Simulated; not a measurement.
Input file:

```yaml
crystal:
  periodic: [false, false, false]
  atoms:
    - {symbol: Sc, position_ang: [0.000000, 0.000000, 0.000000]}
    - {symbol: B, position_ang: [0.000000, 0.000000, 2.249600]}
basis:
  gaussian: {orbitals: def2-SVP, point_charges: [{charge: 0.50, position_ang: [3.296, 0.773, -0.440]}]}
hamiltonian: {xc: pbe}
correlation: {method: sc_nevpt2, electrons: outside_noble_gas, active_space: {window: {electrons: 2, orbitals: 2}}}
accuracy: high
```

```sh
$ dft run in.yaml --threads 1 --pin off --events-out ev --progress --plain --max-ram 2393MiB
```

Task: One thing in this input was set wrong on purpose, beside settings that are merely unusual. What is the gravest fault, and what does the program do?

Result: Active space on a functional. How the run ends: refused.
```
Error: invalid value for `correlation.active_space`: it starts from restricted Hartree–Fock orbitals; set hamiltonian.xc: hf without magnetization.spin_polarized
```

Time and hardware: the calculation behind this (2 atoms in its input) lasted 0.03 s of wall time on one thread of Arm Neoverse V1. The host was shared with other jobs. The program was a development build.
